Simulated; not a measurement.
Input (RI-MP2/cc-pVTZ):
A basis named .json is the Basis Set Exchange file of that set.

Input:
```yaml
crystal:
  periodic: [false, false, false]
  atoms:
    - {symbol: C, position_ang: [0.63874074, 1.89342072, 0.00195313]}
    - {symbol: C, position_ang: [0.70759502, 0.41078658, -0.00085840]}
    - {symbol: C, position_ang: [-0.67868192, -0.27216770, 0.00012135]}
    - {symbol: C, position_ang: [-0.57821489, -1.79458016, -0.00101925]}
    - {symbol: H, position_ang: [-1.56665414, -2.25771799, 0.00015324]}
    - {symbol: H, position_ang: [0.51105224, 2.44129269, 0.92609949]}
    - {symbol: H, position_ang: [0.56597606, 2.44963775, -0.92296600]}
    - {symbol: H, position_ang: [-0.04027726, -2.15383375, 0.87959394]}
    - {symbol: H, position_ang: [-0.04295922, -2.15268690, -0.88372300]}
    - {symbol: H, position_ang: [1.25830305, 0.06017311, -0.88002076]}
    - {symbol: H, position_ang: [1.25857447, 0.05724931, 0.87754096]}
    - {symbol: H, position_ang: [-1.24137110, 0.06620165, -0.87423145]}
    - {symbol: H, position_ang: [-1.23927780, 0.06492752, 0.87637274]}
basis:
  gaussian:
    orbitals: cc-pVTZ
    fitting: {mean_field: def2-universal-jkfit, correlation: cc-pVTZ-RIFIT.json}
magnetization: {spin_polarized: true, initial_magnetization: 1}
correlation: {method: mp2, electrons: outside_noble_gas}
```

Output:

```
Functional definition: HF
integrals: 0.27 GiB planned
462 factors; integrals over basis functions are off by at most 9.3e-1 eV
594 factors; integrals over basis functions are off by at most 6.5e-1 eV
mean field: 0.80 GiB planned
mean field evaluation 1: about -4261.2847 eV, gradient 2.3e1 eV
mean field evaluation 2: about -4264.1448 eV, gradient 8.6e0 eV
mean field evaluation 4: about -4264.6415 eV, gradient 7.3e-1 eV
mean field evaluation 8: about -4264.6501 eV, gradient 1.7e-6 eV
mean field -4264.65014078 eV, -156.7230019899 hartree, gradient 1.7e-6 eV, S^2 0.763281; 0 other end points of the search recorded, 0 dependent functions left out
4 core orbitals not correlated
reference -4264.65014078 eV, -156.7230019899 hartree; 13, 12 occupied and 229, 230 virtual orbitals, 594 factors
second order -18.46215348 eV of doubles, -0.00000000 eV of singles
Total energy: -4283.11229426 eV, -157.4014736162 hartree
```

It need not be the lowest isomer of its formula.
